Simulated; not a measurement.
in.yaml

```yaml
crystal:
  periodic: [false, false, false]
  atoms:
    - {symbol: Cr, position_ang: [0.000000, 0.000000, 0.000000]}
    - {symbol: Si, position_ang: [0.000000, 0.000000, 2.318000]}
basis:
  gaussian: {orbitals: def2-SVP}
magnetization: {spin_polarized: false}
correlation: {method: ccsdtq, electrons: outside_noble_gas}
```

```sh
$ dft run in.yaml --threads 2 --pin off --events-out ev --progress --plain --max-ram 15360MiB --backend cuda --devices 0, --max-vram 18GiB
```

**Question.** Roughly how long does this take on 2 threads of AMD EPYC 7R13 with a shared H100 80 GB, shared host, and how much host memory?

**Answer.** 43 s wall and 1.2 GiB.

```
891 factors; integrals over basis functions are off by at most 1.1e-7 eV
mean field evaluation 1: about -36231.2759 eV, gradient 2.8e1 eV
mean field evaluation 2: about -36231.3159 eV, gradient 2.8e1 eV
mean field evaluation 4: about -36233.5365 eV, gradient 3.5e0 eV
mean field evaluation 8: about -36233.7094 eV, gradient 1.2e0 eV
mean field evaluation 16: about -36234.9315 eV, gradient 7.6e-1 eV
mean field evaluation 32: about -36237.5592 eV, gradient 1.7e-1 eV
mean field evaluation 64: about -36234.0892 eV, gradient 7.1e0 eV
mean field evaluation 96: about -36233.5195 eV, gradient 1.6e0 eV
mean field evaluation 128: about -36233.6142 eV, gradient 1.6e0 eV
mean field evaluation 160: about -36237.4958 eV, gradient 1.0e0 eV
...
mean field -36237.56357559 eV, -1331.7058987002 hartree, gradient 1.0e-6 eV, S^2 0.000000; 38 other end points of the search recorded, 0 dependent functions left out; unrestricted orbitals would lower it
...
determinant -36237.56357559 eV, -1331.7058987002 hartree, with singles and doubles -36244.16929046 eV, -1331.9486542440 hartree
determinant -36237.39931209 eV, -1331.6998621279 hartree, with singles and doubles -36243.79716158 eV, -1331.9349787599 hartree
determinant -36237.39715725 eV, -1331.6997829391 hartree, with singles and doubles -36243.73713764 eV, -1331.9327729209 hartree
determinant -36237.37484562 eV, -1331.6989630016 hartree, with singles and doubles -36243.66959122 eV, -1331.9302906356 hartree
determinant -36236.79102833 eV, -1331.6775081119 hartree, with singles and doubles -36244.23637089 eV, -1331.9511194044 hartree
determinant -36236.50802725 eV, -1331.6671080142 hartree, with singles and doubles -36241.75967160 eV, -1331.8601023843 hartree
determinant -36235.83914399 eV, -1331.6425270078 hartree, with singles and doubles -36244.49423218 eV, -1331.9605956321 hartree
determinant -36235.59629739 eV, -1331.6336025599 hartree, with singles and doubles -36243.22876551 eV, -1331.9140905896 hartree
determinant -36235.58996148 eV, -1331.6333697195 hartree, with singles and doubles -36241.34657667 eV, -1331.8449214256 hartree
determinant -36235.23718695 eV, -1331.6204054944 hartree, with singles and doubles -36241.14479817 eV, -1331.8375062024 hartree
determinant -36235.02931471 eV, -1331.6127663305 hartree, with singles and doubles -36242.74436397 eV, -1331.8962891614 hartree
determinant -36235.02459078 eV, -1331.6125927293 hartree, with singles and doubles -36242.80072788 eV, -1331.8983604970 hartree
determinant -36234.94216341 eV, -1331.6095635792 hartree, with singles and doubles -36242.97143641 eV, -1331.9046339196 hartree
determinant -36234.21660047 eV, -1331.5828996330 hartree, with singles and doubles -36240.91477560 eV, -1331.8290530289 hartree
determinant -36233.72310654 eV, -1331.5647640657 hartree, with singles and doubles -36238.39056996 eV, -1331.7362901827 hartree
determinant -36237.56357559 eV, -1331.7058987002 hartree, with singles and doubles -36244.91580638 eV, -1331.9760881982 hartree
determinant -36236.79102833 eV, -1331.6775081119 hartree, with singles and doubles -36245.06049891 eV, -1331.9814055506 hartree
determinant -36235.83914399 eV, -1331.6425270078 hartree, with singles and doubles -36244.70214645 eV, -1331.9682363404 hartree
determinant -36233.69231474 eV, -1331.5636324879 hartree, with singles and doubles -36244.12439253 eV, -1331.9470042755 hartree
determinant -36233.69231474 eV, -1331.5636324879 hartree, with singles and doubles -36244.28703072 eV, -1331.9529811190 hartree
...
unrestricted determinant -36242.93982961 eV, -1331.9034723911 hartree, S^2 3.9029
14 core orbitals not correlated: weight in the atoms' cores, before any rotation towards them, 1.000 or more for the frozen orbitals, at most 0.000 for the correlated occupied ones
reference -36235.83914399 eV, -1331.6425270078 hartree; 5, 5 occupied and 30, 30 virtual orbitals, 891 factors
second order -9.13910833 eV of doubles, -0.00000000 eV of singles
...
cycle  34  -10.15166773 eV  change   -3.9e-7 eV  update   1.0e-6
cycle  35  -10.15166721 eV  change    5.2e-7 eV  update   1.1e-6
cycle  36  -10.15166612 eV  change    1.1e-6 eV  update   1.0e-6
cycle  37  -10.15166656 eV  change   -4.4e-7 eV  update   8.6e-7
cycle  38  -10.15166659 eV  change   -3.3e-8 eV  update   7.9e-7
cycle  39  -10.15166734 eV  change   -7.5e-7 eV  update   7.1e-7
cycle  40  -10.15166937 eV  change   -2.0e-6 eV  update   6.8e-7
cycle  41  -10.15167066 eV  change   -1.3e-6 eV  update   5.9e-7
cycle  42  -10.15167218 eV  change   -1.5e-6 eV  update   5.0e-7
cycle  43  -10.15167242 eV  change   -2.4e-7 eV  update   3.8e-7
WARN: these amplitudes may be one of several solutions (largest doubles amplitude 0.33, level shift 0.22 eV)
Total energy: -36245.99081641 eV, -1332.0155940883 hartree
```

The determinant lies 1.72 eV above the lowest one of its kind in the log. The T1 diagnostic is 0.158, too large for the energy to be relied on.
